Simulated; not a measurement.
Reaction: CHO2 (SMILES O=C[O], doublet) → CHO2 (SMILES O=[C]O, doublet)
Each species at its own B3LYP-D3(BJ)/def2-TZVP minimum, one conformer. The product is cis-HOCO (H on the side of the other O); the trans conformer lies lower.

Quantity: isomerisation energy (electronic), in kJ/mol. Open shells are spin-unrestricted; no spin-orbit coupling. Cores are frozen in correlated methods. No relativity. CBS(X,Y): correlation extrapolated as X^-3, Hartree-Fock from the larger set. A bracket is a step between two methods taken in the basis named. The UHF reference of CHO2 ([O]C=O, doublet) is spin-contaminated (<S^2> up to 0.04 over the pure value in the sets run). The determinant of CHO2 ([O]C=O, doublet) is a saddle point of the SCF energy; a lower one exists. The coupled-cluster values here start from the saddle point.

CCSD(T)/CBS(cc-pVTZ,cc-pVQZ) + [CCSDT(Q) - CCSD(T)]/cc-pVTZ gives -58.8 kJ/mol.

Problem. What does PBE/def2-TZVPD give here, and how do the other levels compare?

Solution. PBE gives -19.3 kJ/mol, 39.5 kJ/mol above it. Differences of the others: B3LYP/def2-TZVPD 16.9; PBE0/def2-TZVPD 11.2; wB97M-V/def2-TZVPD -1.6; CCSD(T)/CBS(cc-pVTZ,cc-pVQZ) -4.4 kJ/mol.
